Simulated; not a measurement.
Predict the output of the script below (unnamed code's Python interface).

The script, `conformers_c3h5fos.py`:
```python
"""Conformer energies of C3H5FOS."""

import dft as az
from rdkit import Chem
from rdkit.Chem import AllChem

BASIS = "6-31G*"
METHOD = "mp2"

rd = Chem.AddHs(Chem.MolFromSmiles("CC(=S)OCF"))
ids = list(AllChem.EmbedMultipleConfs(rd, numConfs=20, randomSeed=567, pruneRmsThresh=0.4))
field = [energy for _, energy in AllChem.MMFFOptimizeMoleculeConfs(rd)]
distinct = {round(e, 2): i for i, e in zip(ids, field)}
chosen = sorted(distinct.items())[:4]
found = []
for force_field, index in chosen:
    geometry = az.Crystal.molecule()
    for atom, xyz in zip(rd.GetAtoms(), rd.GetConformer(index).GetPositions()):
        geometry = geometry.atom(atom.GetSymbol(), xyz.round(5).tolist())
    calc = (
        geometry.calculation()
        .basis(gaussian=BASIS)
        .correlation(METHOD)
    )
    found.append(calc.run().report["free_energy_ev"])
print("conformer   MMFF (kcal/mol)   this level (kJ/mol)")
for (force_field, index), e in zip(chosen, found):
    print(f"{index:9d} {force_field - chosen[0][0]:17.2f} {96.485332 * (e - min(found)):17.3f}")
```

```console
$ python conformers_c3h5fos.py
conformer   MMFF (kcal/mol)   this level (kJ/mol)
        0              0.00            27.530
        1              2.31            40.004
        2              2.62             0.000
```

The conformers keep their force-field geometries. Run time: 6.6 s on 1 thread of Arm Neoverse V1 (shared host), peak memory 0.31 GiB.
